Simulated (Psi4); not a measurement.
# CH3Cl (chloromethane) at PBE0/def2-SVP (density fitting, sweep point 1)

Aim: a single-point energy of CH3Cl (chloromethane). 

The calculation is run with Psi4 1.11.

## 1. The structure to begin with

The species is CH3Cl (5 atoms), typed as a singlet with charge 0. SMILES: `CCl`. Geometry: relaxed at PBE0-D4/def2-TZVP.

Bond lengths: C1–Cl2 1.773 Å, C1–H3 1.087 Å, C1–H4 1.088 Å, C1–H5 1.088 Å. Angles: Cl2–C1–H3 108.7°, Cl2–C1–H4 108.7°, Cl2–C1–H5 108.6°, H3–C1–H4 110.3°, H3–C1–H5 110.3°, H4–C1–H5 110.3°.

## 2. A single-point energy at PBE0/def2-SVP (density fitting, sweep point 1)

The input, job.py:

```python
import psi4

psi4.set_memory('1600 MB')
psi4.set_num_threads(1)
psi4.core.set_output_file('ch3cl.out', False)

mol = psi4.geometry("""
C     -0.120900     0.010000     0.051300
Cl     1.469400    -0.290800    -0.672500
H     -0.284800    -0.715400     0.844700
H     -0.880000    -0.097100    -0.720100
H     -0.133800     1.019700     0.455100
symmetry c1
""")

options = {'basis': 'def2-SVP', 'scf_type': 'df', 'guess': 'sad'}
psi4.set_options(options)

E = psi4.energy('pbe0')
print(f'total energy {E:.8f} hartree = {E * 27.211386:.5f} eV')
```

Started as:

```console
$ python job.py
```

ch3cl.out:

```text
=> Loading Basis Set <=

    Name: DEF2-SVP
    Role: ORBITAL
    Keyword: BASIS

         ---------------------------------------------------------
                                   SCF
                              RKS Reference
                        1 Threads,   1525 MiB Core
         ---------------------------------------------------------

  ==> Geometry <==

    Molecular point group: c1
    Full point group: C1

    Geometry (in Angstrom), charge = 0, multiplicity = 1:

[... 144 lines left out ...]
                           Total Energy        Delta E     RMS |[F,P]|
[... 3 lines left out ...]
   @DF-RKS iter   2:  -499.61747167954906    1.77272e-02   9.50525e-03 DIIS/ADIIS
[... 2 lines left out ...]
   @DF-RKS iter   5:  -499.72845653619538   -2.47884e-05   2.91952e-05 DIIS
[... 2 lines left out ...]
  Energy and wave function converged.
[... 36 lines left out ...]
    Nuclear Repulsion Energy =             51.5382871536766700
[... 2 lines left out ...]
    DFT Exchange-Correlation Energy =     -26.1404615065863730
[... 2 lines left out ...]
    Total Energy =                       -499.7284575305567387
[... 1 line left out ...]
Computation Completed

Properties will be evaluated at   0.000000,   0.000000,   0.000000 [a0]

Properties computed using the SCF density matrix

 Multipole Moments:

 ------------------------------------------------------------------------------------
     Multipole            Electronic (a.u.)      Nuclear  (a.u.)        Total (a.u.)
 ------------------------------------------------------------------------------------

 L = 1.  Multiply by 2.5417464519 to convert [e a0] to [Debye]
 Dipole X            :          3.7453611           -4.4075765           -0.6622154
 Dipole Y            :         -0.7085611            0.8338383            0.1252772
 Dipole Z            :         -1.7045083            2.0058950            0.3013867
 Magnitude           :                                                    0.7382801

 ------------------------------------------------------------------------------------

	total time  =          4 seconds =       0.07 minutes
```

Standard output:

```text
total energy -499.72845753 hartree = -13598.30395 eV
```

Wall time 6 s (1 thread of Intel Xeon Platinum 8488C (Sapphire Rapids), shared host); peak memory 0.33 GiB.

## 3. Results

At PBE0/def2-SVP (density fitting, sweep point 1):

| quantity | value |
| --- | --- |
| total energy | -499.72846 Eh |
| dipole moment | 1.88 D |
| HOMO energy | -8.18 eV |
| LUMO energy | 1.45 eV |
| HOMO–LUMO gap | 9.62 eV |
